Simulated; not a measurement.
Conformers and stereoisomers of C$_{3}$H$_{3}$F$_{3}$, SMILES `FC1C(F)C1F`, each relaxed with PBE0-D4/def2-TZVP. CBS adds the triple-zeta coupled-cluster correction to the MP2 limit.

Not all of them had a frequency check.

Conformer A:

Z-matrix (Å, degrees):
```
C
C 1 1.503
F 1 1.348 2 116.9
C 1 1.503 2 60.0 3 107.0
H 1 1.085 2 120.1 3 -143.4
F 2 1.348 1 116.9 3 -0.0
H 2 1.085 1 120.1 3 143.4
F 4 1.348 1 116.9 2 -107.0
H 4 1.085 1 120.1 2 109.6
```

Conformer B:

Cartesian coordinates in Å:
```
F -0.892 0.946 1.453
C -0.775 0.240 0.306
C 0.406 0.480 -0.597
F 1.334 1.400 -0.250
C 0.324 -0.758 0.222
F 0.111 -1.957 -0.376
H -1.725 0.028 -0.171
H 0.228 0.425 -1.666
H 0.989 -0.804 1.079
```

Task: Which is lowest in electronic energy at CCSD(T)/CBS (frozen core, def2 sets), and by how much? (An estimate is asked.)

Result: the program gave: B; A lies 21.1 kJ/mol higher.

Task: Give the energies relative to B (kJ/mol) with PBE-D4/def2-TZVPP, B2PLYP/def2-TZVPP, r2SCAN/def2-TZVPP, B3LYP/def2-TZVPP, MP2/def2-TZVPP, SCS-MP2/def2-QZVPP, HF/CBS(def2). (Estimate.)

Result: The calculation gave: 
```
             level     A
 PBE-D4/def2-TZVPP  21.9
 B2PLYP/def2-TZVPP  22.3
 r2SCAN/def2-TZVPP  20.9
  B3LYP/def2-TZVPP  22.2
    MP2/def2-TZVPP  22.7
SCS-MP2/def2-QZVPP  21.5
      HF/CBS(def2)  21.3
```

B3LYP here is the variant with VWN-RPA as its local correlation; programs differ in this.

Wall-clock times of runs on species here (9 atoms): PBE-D4/def2-TZVPP single point (2 runs), 1.8 to 1.9 s each; MP2/def2-QZVPP single point (2 runs), 13 to 16 s each; PBE0-D4/def2-TZVP relaxation (2 runs), 15 to 18 s each; CCSD(T)/def2-TZVPP single point (2 runs), 90 s to 2.5 min each. They ran on 4 threads of Arm Neoverse V1 or Intel Xeon Platinum 8488C. The hosts were shared, and the program was a development build.
